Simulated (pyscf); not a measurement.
Substitution at O: H₃C–SnH₂• + water (H₂O) -> H₃C–SnH₂–OH + H atom (H•)

Gas phase, doublet surface, charge 0. Bonds broken: H6–O9. Bonds formed: Sn2–O9. Single points on ωB97X-D3(BJ)/def2-SVP structures (PySCF, gas phase).

Transition state (Å):

```xyz
10

C     -1.1922    -1.5659    -0.0135
Sn    -0.3450     0.1924    -0.9220
H     -0.8367    -2.4589    -0.5508
H     -2.2899    -1.5272    -0.0510
H     -0.8707    -1.6303     1.0362
H     -1.4659     1.2957     0.2830
H      1.3514    -0.0233    -0.9425
H     -0.9892     0.4603    -2.4853
O     -0.1441     2.2119    -0.1535
H     -0.7541     2.7853    -0.6460
```

One imaginary mode, 242i cm⁻¹; descent along it reached the two sides named.

```csv
bond,change,reactant side (Å),saddle,product side
H6–O9,breaks,0.966,1.666,3.0
Sn2–O9,forms,3.0,2.170,1.992
```

Electronic energies relative to the separated reactants (kcal/mol):

| level | barrier | reaction energy | reverse barrier |
|---|---|---|---|
| ωB97X-D3(BJ)/def2-TZVP | 34.2 | +24.5 | 9.7 |
| PBE/def2-TZVP | 31.4 | +27.9 | 3.5 |
| r²SCAN/def2-TZVP | 31.7 | +28.3 | 3.5 |
| B3LYP-D3(BJ)/def2-TZVP | 34.8 | +29.6 | 5.2 |
| PBE0-D3(BJ)/def2-TZVP | 34.9 | +27.9 | 7.0 |
| M06-2X/def2-TZVP | 39.0 | +27.5 | 11.5 |
| ωB97M-D3(BJ)/def2-TZVP | 38.4 | +28.9 | 9.5 |
| HF/def2-TZVP | 50.1 | +24.8 | 25.3 |

With ωB97M-D3(BJ)/def2-TZVP energies and thermal terms (ideal gas, 1 atm, RRHO with modes under 100 cm⁻¹ raised to 100, one conformer, R ln 2 for chiral ones without a mode under 150 cm⁻¹), in kcal/mol:

```tsv
T (K)	ΔH‡	ΔG‡	ΔH	ΔG
298	35.0	45.5	+24.8	+27.7
600	35.5	56.0	+26.1	+30.1
900	36.5	66.0	+27.6	+31.8
1200	37.5	75.7	+29.0	+33.0
```

At the saddle there is also a short H–Sn contact that neither side keeps. This saddle turned up in a search for another step; its sides and bond changes are read from the two ends of the descent. This is the saddle that the search found; another between the same sides may lie lower. The angle at the attacked O is 61° (front-side attack). Elements past Kr carry the def2 core potentials, without spin-orbit coupling.
